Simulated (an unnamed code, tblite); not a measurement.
Forces on the cluster C₄H₂⁺ at its PBE-D4/def2-TZVP geometry. Total charge 1; doublet.

The xTB rows come from tblite. Another isomer (doublet) lies 0.76 eV lower at PBE0-D4/def2-TZVP; other spin states weren't run for this one.

GFN1-xTB (tblite), largest force 0.48 eV/Å:

```xyz
6
positions Å, forces eV/Å
C     0.987    0.016   -0.591   -0.053    0.001    0.032
C     0.409   -0.072    0.681    0.019   -0.005    0.032
C    -0.987   -0.017    0.591    0.053    0.002   -0.032
C    -0.409    0.072   -0.681   -0.019    0.002   -0.033
H    -1.918   -0.032    1.149    0.416    0.007   -0.249
H     1.918    0.032   -1.149   -0.416   -0.007    0.249
```

GFN2-xTB (tblite), largest force 0.41 eV/Å:

```
C 0.317 0.007 -0.189
C 0.085 -0.017 0.142
C -0.317 -0.004 0.190
C -0.085 0.013 -0.142
H 0.348 0.006 -0.208
H -0.348 -0.006 0.208
```

PBE-D4/def2-TZVP (unnamed code), largest force 0.02 eV/Å:

```
C 0.002 0.002 -0.001
C -0.009 -0.001 -0.014
C -0.002 0.002 0.001
C 0.008 -0.004 0.013
H -0.007 0.000 0.005
H 0.007 0.000 -0.005
```

Wall time with 6 atoms in the input: PBE-D4/def2-TZVP single point in the unnamed code, 1.1 s on 4 threads, on Arm Neoverse V2. The hosts were shared, and the unnamed code was a development build.
